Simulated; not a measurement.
Consider the isomerisation: `N#CCOCF` → `N=C(O)C=CF`.

Isolated molecules relaxed with PBE0-D4/def2-TZVP; ΔE leaves out vibrations. CCSD(T)/CBS adds triple-zeta CCSD(T) − MP2 to the extrapolated MP2 energy (def2 sets, frozen cores). DFT in def2-TZVPP. B3LYP here is the variant with VWN-RPA as its local correlation; programs differ in this. One conformer a species, not always the lowest.

`N#CCOCF`:

```xyz
10

N     2.330   -1.706   -1.440
C     1.381   -1.232   -1.002
C     0.154   -0.666   -0.457
O     0.434    0.601    0.093
C    -0.600    1.110    0.837
F    -1.680    1.410    0.038
H    -0.237   -1.350    0.309
H    -0.589   -0.595   -1.259
H    -0.239    2.034    1.291
H    -0.954    0.394    1.590
```

`N=C(O)C=CF`:

Cartesian coordinates in Å:
```
N 0.608 0.133 -1.583
C 0.663 0.430 -0.354
O 1.627 1.264 0.086
C -0.188 0.004 0.764
C -1.242 -0.795 0.701
F -1.685 -1.340 -0.430
H -0.156 -0.498 -1.787
H 2.144 1.502 -0.695
H 0.070 0.384 1.744
H -1.843 -1.083 1.555
```

```tsv
level	ΔE (kJ/mol)
PBE-D4	-51.4
PBE0-D4	-44.5
B3LYP-D4	-35.8
ωB97X-V	-24.0
ωB97M-V	-29.4
r2SCAN	-46.9
HF/def2-QZVPP	1.1
MP2/def2-QZVPP	-17.4
```

(1) What does CCSD(T)/CBS give? (Estimate.)

Largest T1 diagnostic among the species: 0.014.

Results:

(1) The calculation gave: -24.5 kJ/mol. The listed levels differ from it by -26.9, -20.0, -11.3, 0.5, -4.9, -22.4, 25.6, 7.1 kJ/mol.

From PBE to PBE0 (25 % exact exchange), in def2-TZVPP and without D4, ΔE moves by +6.4 kJ/mol. The D4 term adds −3.9 kJ/mol with B3LYP and −1.9 kJ/mol with PBE0; it sums over pairs of atoms, weighted by their polarisabilities, and B3LYP, whose exchange is more repulsive, gets the larger term. In def2-TZVPP, CCSD(T) changes the Hartree–Fock value by −18.7 kJ/mol (the triples alone add −5.5 kJ/mol) and MP2 changes it by −14.5 kJ/mol.

CCSD(T)/CBS has its own doubt, a few kJ/mol and more with outer-core shells, so smaller differences from it don't rank the levels.

Wall times of runs on species here (10 atoms): PBE-D4/def2-TZVPP single point (2 runs), 1.3 to 1.9 s each; PBE0-D4/def2-TZVPP single point (2 runs), 1.4 to 2.1 s each; wB97X-V/def2-TZVPP single point (2 runs), 3.5 to 5.5 s each; wB97M-V/def2-TZVPP single point (2 runs), 4.9 to 8 s each; PBE0-D4/def2-TZVP relaxation (2 runs), 12 to 20 s each; CCSD(T)/def2-TZVPP single point (2 runs), 45 s to 2.5 min each. They ran on 4 threads of Arm Neoverse V2 or Intel Xeon 6975P-C. The hosts were shared, and the program was a development build.
